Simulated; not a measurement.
## Relaxing Li₃P

Theory: DFT PBE, scalar-relativistic, plane waves, PAW. Cutoff 420 eV, Γ-centred k mesh, Gaussian smearing, no spin polarisation in the final step.

The start is a random cell of Li₃P without symmetry, drawn with lower limits on the distances.

```xyz
4
Lattice="3.7460 0.0000 0.0000 1.3479 4.3516 0.0000 0.3136 1.2965 4.0695" Properties=species:S:1:pos:R:3 pbc="T T T"
Li    3.1662    2.4828    2.9046
Li    2.8783    0.8998    0.6463
Li    1.3780    2.9519    3.9912
P     1.3424    3.5379    1.6515
```

Steps on the 6×4×4 mesh (4 atoms). 11 of 14 steps are shown, and the free energy counts from the last. Trial steps that were taken back and renewals of the plane-wave basis can be among the rows.

| step | ΔF (meV/atom) | V (Å³/atom) | P (GPa) | largest force component (eV/Å) |
| --- | --- | --- | --- | --- |
| 1 | 1166.2 | 16.58 | 6.26 | 3.574 |
| 2 | 835.9 | 16.47 | 5.17 | 2.416 |
| 3 | 552.5 | 16.65 | 3.31 | 1.417 |
| 5 | 233.0 | 15.62 | 1.07 | 0.897 |
| 6 | 133.1 | 15.06 | 0.62 | 0.635 |
| 7 | 71.1 | 14.55 | 0.40 | 0.354 |
| 8 | 44.9 | 14.08 | -0.46 | 0.205 |
| 9 | 18.5 | 13.39 | -0.33 | 0.188 |
| 10 | 8.2 | 12.84 | 0.83 | 0.231 |
| 12 | 0.2 | 13.01 | 0.22 | 0.006 |
| 14 | 0.0 | 13.07 | 0.02 | 0.001 |

A final relaxation ran on a 8×8×8 mesh. The relaxed crystal, Fm-3m (No. 225):

Space group Fm-3m (No. 225). a = 5.936 Å, b = 5.936 Å, c = 5.936 Å, α = 90.00°, β = 90.00°, γ = 90.00°
```json
{"atom": "Li", "site": "4b", "symmetry": "m-3m", "x": "0.5000", "y": "0.0000", "z": "0.0000"}
{"atom": "Li", "site": "8c", "symmetry": "-43m", "x": "0.2500", "y": "0.7500", "z": "0.7500"}
{"atom": "P", "site": "4a", "symmetry": "m-3m", "x": "0.0000", "y": "0.0000", "z": "0.0000"}
```

```yaml
Volume_per_atom: 13.07 Å³
Density: 1.65 g/cm³
Energy_over_the_elements: -0.689 eV/atom
Gap_on_the_8×8×8_mesh: 1.51 eV
```

Formation energies are uncorrected and refer to the elements' standard structures at the same level.

The final run used a 8×8×8 mesh on its 4-atom cell and 0.02 eV smearing.

A structure relaxed within its symmetry needn't be a true minimum.

Cost: 3 runs of about 1.4 core-minutes in all, on Arm Neoverse V1 (shared hosts).